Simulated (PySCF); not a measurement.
# One shape, several levels: SiH3OF (SMILES O[SiH2]F)

We compute a comparison of 4 runs (HF/STO-3G, HF/3-21G, HF/def2-SVP, SVWN5/cc-pVDZ) of SiH3OF. Input form: a Python script.

Program for the calculation: PySCF 2.14.0.

1 further run of the same task is left out (set aside as unsound or not needed).

## Step 1: The structure to begin with

The species is SiH3OF (6 atoms), meant as a singlet with charge 0. SMILES: `O[SiH2]F`. Geometry: relaxed at PBE0-D4/def2-TZVP. This is one conformer, not always the lowest.

Bond lengths: O1–Si2 1.630 Å, Si2–F3 1.596 Å, O1–H4 0.958 Å, Si2–H5 1.474 Å, Si2–H6 1.482 Å. Angles: O1–Si2–F3 111.0°, O1–Si2–H5 106.4°, O1–Si2–H6 111.7°, F3–Si2–H5 108.2°, F3–Si2–H6 106.0°, Si2–O1–H4 119.1°, H5–Si2–H6 113.7°.

## Step 2: Energy and gradient at HF/STO-3G (run 1)

Input file input.py:

```python
from pyscf import gto, scf

mol = gto.Mole()
mol.atom = '''
O   -0.853500  -0.209200  -0.924100
Si   0.378300  -0.009300   0.123900
F    0.180800  -0.922800   1.417800
H   -1.714200   0.150200  -0.705600
H    1.595600  -0.458500  -0.575800
H    0.455100   1.385600   0.617600
'''
mol.verbose = 4
mol.basis = 'sto-3g'
mol.spin = 0
mol.max_memory = 1860
mol.build()

calc0 = scf.RHF(mol)
calc0.conv_tol = 1e-10
calc0.kernel()
if not calc0.converged:
    calc0 = calc0.newton().run(calc0.mo_coeff, calc0.mo_occ)

energy = calc0.e_tot
print('E = %.10f Eh' % energy)
grad = calc0.nuc_grad_method().kernel()
calc0.analyze()
```

On the command line:

```bash
OMP_NUM_THREADS=1 python input.py
```

What it wrote:

```text
PySCF version 2.14.0

[... 58 lines left out ...]
converged SCF energy = -459.246569346988
[... 17 lines left out ...]
Two-electron Energy =                  301.294601944360750
[... 5 lines left out ...]
MO #2   energy= -25.8193756351658  occ= 2
[... 3 lines left out ...]
MO #6   energy= -4.05518151105991  occ= 2
[... 3 lines left out ...]
MO #10  energy= -0.687973093136771 occ= 2
[... 3 lines left out ...]
MO #14  energy= -0.437422205678355 occ= 2
[... 3 lines left out ...]
MO #18  energy= 0.479751313167157  occ= 0
[... 3 lines left out ...]
MO #22  energy= 0.755383957788981  occ= 0
[... 31 lines left out ...]
Dipole moment(X, Y, Z, Debye): -0.27904,  1.25370,  0.14020
```

Wall time 1.9 s (1 thread of Intel Xeon Platinum 8259CL at 2.50GHz (Skylake/Cascade Lake), shared host); peak memory 0.12 GiB.

## Step 3: Energy and forces at HF/3-21G (run 2)

Input file input.py:

```python
import pyscf.grad
from pyscf import gto

mol = gto.M(
    atom='''
O   -0.853500  -0.209200  -0.924100
Si   0.378300  -0.009300   0.123900
F    0.180800  -0.922800   1.417800
H   -1.714200   0.150200  -0.705600
H    1.595600  -0.458500  -0.575800
H    0.455100   1.385600   0.617600
''',
    max_memory=1860,
    basis='3-21g',
    spin=0,
    verbose=4,
)

mf = mol.RHF()
mf.conv_tol = 1e-10
mf.kernel()
if not mf.converged:
    mf = mf.newton().run(mf.mo_coeff, mf.mo_occ)

etot = mf.e_tot
print('E(%s) = %.9f' % ('HF', etot))
grad = mf.Gradients().kernel()
dip = mf.dip_moment()
pop, q = mf.mulliken_pop()
```

On the command line:

```bash
OMP_NUM_THREADS=1 python input.py
```

What it wrote:

```text
PySCF version 2.14.0

[... 60 lines left out ...]
converged SCF energy = -462.580490458933
[... 13 lines left out ...]
Dipole moment(X, Y, Z, Debye): -0.75463,  1.97274, -0.14241
[... 44 lines left out ...]
charge of    5H =     -0.28140
```

It took 1.7 s on 1 thread of Intel Xeon Platinum 8259CL at 2.50GHz (Skylake/Cascade Lake), shared host; peak memory 0.12 GiB.

Run 3 isn't shown in full; the table further down has it.

## Step 4: Energy and forces at SVWN5/cc-pVDZ (run 4)

Input file calc.py:

```python
# O[SiH2]F
import pyscf.grad
from pyscf import gto, dft

mol = gto.Mole()
mol.atom = '''
O     -1.612881    -0.395331    -1.746296
Si     0.714883    -0.017574     0.234137
F      0.341662    -1.743839     2.679254
H     -3.239369     0.283837    -1.333391
H      3.015247    -0.866439    -1.088104
H      0.860014     2.618405     1.167095
'''
mol.verbose = 4
mol.max_memory = 1860
mol.basis = 'cc-pvdz'
mol.unit = 'bohr'
mol.charge = 0
mol.spin = 0
mol.build()

mf = dft.RKS(mol)
mf.xc = 'svwn'
mf.conv_tol = 1e-10
mf.grids.level = 5
mf.kernel()
if not mf.converged:
    mf = mf.newton().run(mf.mo_coeff, mf.mo_occ)

energy = mf.e_tot
print('E = %.10f Eh' % energy)
grad = mf.Gradients().kernel()
dip = mf.dip_moment()
pop, q = mf.mulliken_pop()
```

On the command line:

```bash
OMP_NUM_THREADS=1 python calc.py
```

What it wrote:

```text
PySCF version 2.14.0

[... 76 lines left out ...]
converged SCF energy = -464.093260837149
[... 14 lines left out ...]
Dipole moment(X, Y, Z, Debye): -0.98240,  1.28474, -0.36084
[... 68 lines left out ...]
charge of    5H =     -0.07376
```

It took 12 s on 1 thread of Intel Xeon Platinum 8259CL at 2.50GHz (Skylake/Cascade Lake), shared host; peak memory 0.33 GiB.

## Step 5: Overview of the runs

| run | level | integration grid | energy (Eh) | dipole moment (D) | HOMO energy (eV) | LUMO energy (eV) | wall time |
| --- | --- | --- | --- | --- | --- | --- | --- |
| 1 | HF/STO-3G | – | -459.246569 | 1.29 | -9.72 | 13.05 | 1.9 s |
| 2 | HF/3-21G | – | -462.580490 | 2.12 | -12.90 | 5.10 | 1.7 s |
| 3 | HF/def2-SVP | – | -464.851069 | 1.84 | -13.01 | 4.39 | 3.9 s |
| 4 | SVWN5/cc-pVDZ | 5 | -464.093261 | 1.66 | -7.57 | -0.04 | 12 s |

## Step 6: What came out

| quantity | value |
| --- | --- |
| run 4: total energy | -464.09326 Eh |
| run 4: dipole moment | 1.66 D |
| run 4: HOMO energy | -7.57 eV |
| run 4: LUMO energy | -0.04 eV |
| run 4: HOMO–LUMO gap | 7.53 eV |
| run 4: largest force on an atom | 1.709 eV/Å |

What this shows: The dipole moment (its size) runs from 1.29 D (HF/STO-3G) to 2.12 D (HF/3-21G). The HOMO–LUMO gap runs from 7.53 eV (SVWN5/cc-pVDZ) to 22.77 eV (HF/STO-3G). The two ends differ in method and basis. In run 1 the basis is minimal, so the values are rough. All runs together took 20 s, the longest 12 s.
